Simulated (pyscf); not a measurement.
## Addition across a multiple bond or ene-type step: hydrogen (H₂) + allene (H₂C=C=CH₂) → propene (H₂C=CH–CH₃)

Gas phase, singlet surface, charge 0. Bonds broken: H1–H2. Bonds formed: H1–C3, H2–C4. PySCF, gas phase, ωB97X-D3(BJ)/def2-SVP geometries.

Transition state (Å):

```xyz
9

H      1.0910     0.6827     0.0554
H      0.2558     0.6789    -0.2849
C      0.0030     0.5392     1.8829
C      0.3311    -0.1418     0.7344
C      0.4214    -1.3955     0.1773
H     -0.0200    -0.0050     2.8282
H     -0.3243     1.5800     1.8567
H     -0.1236    -2.2180     0.6426
H      1.0946    -1.6036    -0.6562
```

One imaginary mode, 1360i cm⁻¹; descent along it reached the two sides named.

```csv
bond,change,reactant side (Å),saddle,product side
H1–H2,breaks,0.760,0.902,2.581
H1–C3,forms,3.5,2.132,1.103
H2–C4,forms,3.3,1.311,1.099
```

Electronic energies relative to the separated reactants (kJ/mol):

```json
[
 {"level": "ωB97X-D3(BJ)/def2-TZVP", "barrier": "277.3", "reaction energy": "-207.7", "reverse barrier": "485.0"},
 {"level": "PBE/def2-TZVP", "barrier": "231.5", "reaction energy": "-187.8", "reverse barrier": "419.3"},
 {"level": "r²SCAN/def2-TZVP", "barrier": "244.6", "reaction energy": "-194.0", "reverse barrier": "438.7"},
 {"level": "B3LYP-D3(BJ)/def2-TZVP", "barrier": "265.3", "reaction energy": "-189.0", "reverse barrier": "454.3"},
 {"level": "PBE0-D3(BJ)/def2-TZVP", "barrier": "244.1", "reaction energy": "-209.0", "reverse barrier": "453.1"},
 {"level": "M06-2X/def2-TZVP", "barrier": "275.0", "reaction energy": "-194.2", "reverse barrier": "469.3"},
 {"level": "ωB97M-D3(BJ)/def2-TZVP", "barrier": "273.5", "reaction energy": "-199.5", "reverse barrier": "472.9"},
 {"level": "HF/def2-TZVP", "barrier": "346.7", "reaction energy": "-204.1", "reverse barrier": "550.8"}
]
```

With ωB97M-D3(BJ)/def2-TZVP energies and thermal terms (ideal gas, 1 atm, RRHO with modes under 100 cm⁻¹ raised to 100, one conformer, R ln 2 for chiral ones without a mode under 150 cm⁻¹), in kJ/mol:

```tsv
T (K)	ΔH‡	ΔG‡	ΔH	ΔG
298	276.7	309.2	-169.0	-136.7
600	273.9	343.5	-174.5	-101.6
900	273.5	378.5	-176.4	-64.6
1200	274.2	413.4	-176.0	-27.3
```

At the saddle there is also a short C–H contact that neither side keeps. The same reactants have a lower exit, to HC≡C–CH₃ + H₂ (barrier +208.1 kJ/mol at ωB97M-D3(BJ)/def2-TZVP, against +273.5 kJ/mol here). This is the saddle that the search found; another between the same sides may lie lower. One closed-shell reference is unstable to symmetry breaking; treat the single-reference values with care.
